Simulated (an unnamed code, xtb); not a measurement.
# Two structures of CH4Si2+

Structure X: a doublet given by its coordinates. Structure Y: the doublet with the links of `[H]/[Si]=C\[SiH2+]`. Both are isolated ions in the gas phase, relaxed with B3LYP-D3(BJ)/6-311G**; the shapes shown needn't be the lowest conformers.

X (Å):

```yaml
atoms:
  - { symbol: C, position_ang: [-2.0730, -0.8027, 2.2546] }
  - { symbol: Si, position_ang: [-1.7257, -2.6483, 2.5493] }
  - { symbol: Si, position_ang: [-0.3728, -0.4825, 1.5836] }
  - { symbol: H, position_ang: [-2.8763, -0.6340, 1.5272] }
  - { symbol: H, position_ang: [-2.2936, -0.2602, 3.1819] }
  - { symbol: H, position_ang: [-0.1132, -0.6665, 0.1490] }
  - { symbol: H, position_ang: [0.7166, -0.1338, 2.5061] }
```

Close contacts (Å): C1–Si2 1.90, C1–Si3 1.86, Si2–Si3 2.73, C1–H4 1.10, C1–H5 1.10, Si3–H6 1.47, Si3–H7 1.47.

Y (Å):

```yaml
atoms:
  - { symbol: C, position_ang: [-1.1610, -0.7987, 1.1245] }
  - { symbol: Si, position_ang: [-2.8805, -0.4805, 0.9447] }
  - { symbol: Si, position_ang: [-0.4047, -0.9419, 2.6979] }
  - { symbol: H, position_ang: [-0.5421, -0.9114, 0.2375] }
  - { symbol: H, position_ang: [-3.7091, -0.3297, 2.1789] }
  - { symbol: H, position_ang: [1.0347, -1.2088, 2.8464] }
  - { symbol: H, position_ang: [-1.2198, -0.7934, 3.9133] }
```

Energies in hartree; the thermal terms are from B3LYP-D3(BJ)/6-311G** harmonic frequencies (ideal gas, rigid rotor, one conformer each, 298.15 K, 1 atm) and include the zero-point energy:

|  | X | Y |
| --- | --- | --- |
| E, CCSD(T)/def2-SVP | −617.854825 | −617.842066 |
| E, MP2/def2-SVP | −617.796325 | −617.790341 |
| E, MP2/def2-TZVPP | −618.110751 | −618.103935 |
| zero-point energy | 0.040701 | 0.039355 |
| H(298 K) − E | 0.046776 | 0.045294 |
| G(298 K) − E | 0.012483 | 0.011227 |

Question: Correct the CCSD(T) difference for the basis set by the MP2 change, then work out ΔE, ΔE₀, ΔH and ΔG for X → Y in kcal/mol (1 Eh = 627.51 kcal/mol) and the equilibrium ratio [Y]/[X].

Answer: 1. Differences Y − X: CCSD(T) +0.012759, MP2 in the small set +0.005984, MP2 in the large set +0.006816 Eh.
2. ΔE = +0.012759 + (+0.006816 − (+0.005984)) = +0.013591 Eh = +8.53 kcal/mol.
3. ΔE₀ = ΔE + ΔZPE = +0.013591 + (−0.001346) Eh = +7.68 kcal/mol.
4. ΔH = ΔE + (−0.001482) Eh = +7.60 kcal/mol.
5. ΔG = ΔE + (−0.001256) Eh = +7.74 kcal/mol, so ΔS = (ΔH − ΔG)/T = −2.0 J/(mol K).
6. kT = 0.9442 mEh, so K = [Y]/[X] = exp(−ΔG/kT) = exp(−13.06) ≈ 2.1 × 10^−6.

Structure X is favoured at this temperature. An error of 1 kcal/mol in ΔG would change K by a factor of 5.4. Mirror images and further conformers aren't counted.

Other levels gave ΔE = +3.6 (GFN2-xTB); +27.5 (HF/STO-3G, GFN2-xTB geometries); +9.6 (r2SCAN-D4/def2-SVP, GFN2-xTB geometries); +8.2 (B3LYP-D3(BJ)/6-311G**); +2.2 (HF/def2-SVP); +3.8 (MP2/def2-SVP); +8.0 (CCSD(T)/def2-SVP) kcal/mol. Open shells are spin-unrestricted. The correlated steps freeze 11 core orbitals. Programs: unnamed code, xtb 6.7.1.

Wall time of the runs with 7 atoms in the input: unnamed code (12 runs), 0.14 to 29 s each. They ran on 2 threads of Intel Xeon 6975P-C (Granite Rapids). Each time covers all that its run computed. The hosts were shared, so the times are rough. The unnamed code was a development build.
